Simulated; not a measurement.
A geometry optimisation was started from the structure below. [acetaldehyde]+ (intended: bonds 1 C–C, 4 C–H, 1 C–O), positions of C2 and O3 exchanged.

```xyz
7

C     -0.6201    -0.0302    -0.1783
C      1.6143    -0.8691     0.0575
O      0.8195     0.0107     0.2231
H     -0.8247     0.7891    -0.8651
H     -1.2427     0.1166     0.7024
H     -0.8616    -0.9789    -0.6497
H      1.1154     0.9618     0.7101
```
Charge +1, spin multiplicity 2.

Question: Where does a relaxation with PBE0-D3(BJ)/def2-TZVP, unrestricted as run take it?

Answer: After 8 energy evaluations the energy has fallen by 15.1 kcal/mol and it keeps the bonding that the shown geometry already has, which is not the intended one. The end point (Cs): minimum.

Final geometry:
```xyz
7

C     -0.6991     0.0030    -0.1851
C      1.6827    -0.9124     0.0573
O      0.7918     0.0580     0.2360
H     -0.8166     0.8205    -0.8912
H     -1.2522     0.1194     0.7429
H     -0.7932    -0.9825    -0.6330
H      1.0867     0.8939     0.6733
```

Another start of this set ends 80.7 kcal/mol lower at this level (the intended structure, bonds 1 C–C, 4 C–H, 1 C–O; Cs). At the end point <S²> = 0.76. Bonds are judged by distance (1.2 times the sum of covalent radii, 1.32 for bridging hydrogen, 1.5 where pieces are held stiffly; atoms across a flat four-ring of two O, N, S or halogen bridges, and doubly bridged s-block atoms, are not joined).
